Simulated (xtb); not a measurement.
C₃H₃ (SMILES C#C[CH2-]), charge -1, singlet, geometry from GFN2-xTB. Base run: GFN1-xTB (xtb).

Geometry (Å):
```xyz
6

C     -0.0006    -0.0674     0.1315
C      0.0127     0.4217     1.2869
C     -0.0092    -0.2351    -1.2005
H      0.0082    -0.0867     2.2525
H      0.9093    -0.3301    -1.7837
H     -0.9353    -0.2985    -1.7758
```
Charge -1, spin multiplicity 1.
All else is at xtb's defaults.
Base energy -8.03727 Eh.

Each row names what was changed in the base input (with any setting that the change needs).

| change | ΔE vs base (kcal/mol) | SCF cycles | outcome |
|---|---|---|---|
| base | 0.000 | 10 | converged |
| charge = -2; multiplicity = 2 | - | - | not converged |
| charge = 0; multiplicity = 4 | 291.1 | 8 | converged |
| charge = -1; multiplicity = 3 | 108.0 | 11 | converged |
| charge = -1; multiplicity = 5 | 256.8 | 9 | converged |
| charge = 1; multiplicity = 1 | 477.3 | 11 | converged |
| charge = 0; multiplicity = 2 | 148.1 | 10 | converged |

All states are at the same geometry, so the differences are vertical. In GFN-xTB differences between charges lack an empirical shift and aren't ionisation energies, and spin states lack spin polarisation.
